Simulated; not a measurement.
fcc Pd, treated with LC-ωPBE (PAW).

Input:

Input:
```yaml
crystal:
  lattice:
    - [0.0, 1.936238702, 1.936238702]
    - [1.936238702, 0.0, 1.936238702]
    - [1.936238702, 1.936238702, 0.0]
  atoms:
    - { symbol: Pd, position: [0.0, 0.0, 0.0] }
basis:
  ecutwfc: 460
  ecutrho_ratio: 4
  xc_grid: 2
kpoints:
  mp_grid: { grid: [14, 14, 14] }
hamiltonian:
  xc: lc_wpbe
  dispersion: none
  pseudopotentials: { kind: paw }
scf:
  occupations: { method: fermi_dirac, width: 0.05 }
  convergence: { dr2_threshold: 0.0000000001 }
output:
  forces: false
  stress: true
  eigenvalues: true
```

Excerpt of the program's output:

```
WARN output.stress: scf.exx.energy_threshold = 1e-6 eV is looser than the 1e-8 eV advised for a stress under a hybrid functional (1e-8 eV for each atom of the …
Crystal: 1 atoms, lattice volume = 14.518 Å³
Basis set: ecut = 460 eV, 331 PW (Γ), exchange–correlation on 40×40×40 points (8 copies of the dense FFT grid, shifted against one another)
Bands: 13, of which v1, the nominal top of the filled ones, is band 9 counted from 1 (8 counted from 0)
Symmetry: 48 space group operations
Space group: Fm-3m (ITA 225), of the structure as read, at distance tolerance 2.4e-5 Å
k-points: 104 of 2744
SCF iter   1: F=—  HF=-6972.822421 eV  |F-HF|=—  |Δ(HF+E_count)|=         —  Δρ=4.21e-3  dr2=1.70e-3
SCF iter   2: F=—  HF=-6972.822321 eV  |F-HF|=—  |Δ(HF+E_count)|=   9.97e-5  Δρ=1.99e-3  dr2=2.44e-4
  ...
SCF 1 converged in 6 iterations: F = -6972.822373 eV  dr2 = 5.60e-11
Crystal: 1 atoms, lattice volume = 14.518 Å³
Initial density: handed on by an earlier stage of this run
Functional: x = pbe(κ = 0.804, μ = 0.2195149727645171) + 1 (exact − pbe) at long range (ω = 0.7558904498503081 Å⁻¹), c = pbe(β = 0.06672455060314922)
SCF 2 converged in 8 iterations: F = -6969.619763 eV  dr2 = 5.97e-12
Crystal: 1 atoms, lattice volume = 14.518 Å³
SCF 3 converged in 5 iterations: F = -6969.735328 eV  dr2 = 5.89e-11
Crystal: 1 atoms, lattice volume = 14.518 Å³
SCF 4 converged in 7 iterations: F = -6969.749473 eV  dr2 = 1.33e-12
Crystal: 1 atoms, lattice volume = 14.518 Å³
SCF 5 converged in 5 iterations: F = -6969.763681 eV  dr2 = 3.23e-12
Crystal: 1 atoms, lattice volume = 14.518 Å³
Crystal: 1 atoms, lattice volume = 14.518 Å³
SCF 7 converged in 4 iterations: F = -6969.763361 eV  dr2 = 4.50e-12
Crystal: 1 atoms, lattice volume = 14.518 Å³
Crystal: 1 atoms, lattice volume = 14.518 Å³
SCF 9 converged in 10 iterations: F = -6969.764871 eV  dr2 = 9.49e-13
Crystal: 1 atoms, lattice volume = 14.518 Å³
Crystal: 1 atoms, lattice volume = 14.518 Å³
SCF iter   4: F=—  HF=-6969.764569 eV  |F-HF|=—  |Δ(HF+E_count)|=  3.91e-11  Δρ=1.08e-6  dr2=1.92e-10
SCF iter   5: F=-6969.764569 eV  HF=-6969.764569 eV  |F-HF|=4.37e-11  |Δ(HF+E_count)|=  2.09e-11  Δρ=6.27e-7  dr2=6.02e-11
SCF 11 converged in 5 iterations: F = -6969.764569 eV  dr2 = 6.02e-11
Free energy (F): -6969.764871 eV
Internal energy: -6969.764693 eV  (E = F + TS)
E sigma→0 (E₀):  -6969.764782 eV
Fermi energy:    19.003172 eV
--- Stress (GPa, compression-positive) ---
        0.431745       0.000000       0.000000
       -0.000000       0.431745       0.000000
        0.000000      -0.000000       0.431745
  P = ⅓ Tr σ = 0.4317 GPa (4.317 kbar)
```

The PAW data were made under PBE. The run is without spin polarisation, and a functional with full exact exchange at long range, unscreened, is ill-suited to metals such as Pd.

Note: the run warned that the count of filled bands differs between k points.
